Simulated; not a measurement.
Input file:

```yaml
crystal:
  periodic: [false, false, false]
  atoms:
    - {symbol: Zr, position_ang: [0.000000, 0.000000, 1.558570]}
    - {symbol: O, position_ang: [0.000000, 0.000000, -0.302235]}
    - {symbol: H, position_ang: [0.000000, 0.000000, -1.256335]}
basis:
  gaussian: {orbitals: def2-SVP}
total_charge: 1
magnetization: {spin_polarized: false, initial_magnetization: 2}
correlation: {active_space: {window: {electrons: 4, orbitals: 4}, states: [{multiplicity: 3, weights: []}]}}
accuracy: high
```

```sh
$ dft run in.yaml --threads 1 --pin off --events-out ev --progress --plain --max-ram 2393MiB
```

(1) One thing in this input was set wrong on purpose, beside settings that are merely unusual. What is the gravest fault, and what does the program do?

Results:

(1) Impossible set of states or weights. How the run ends: refused.
```
Error: set 0 has no weights, but each of its states needs one positive weight
```

The calculation behind this (3 atoms in its input) lasted 0.03 s of wall time on one thread of Intel Xeon 6975P-C. The host was shared with other jobs. The program was a development build.
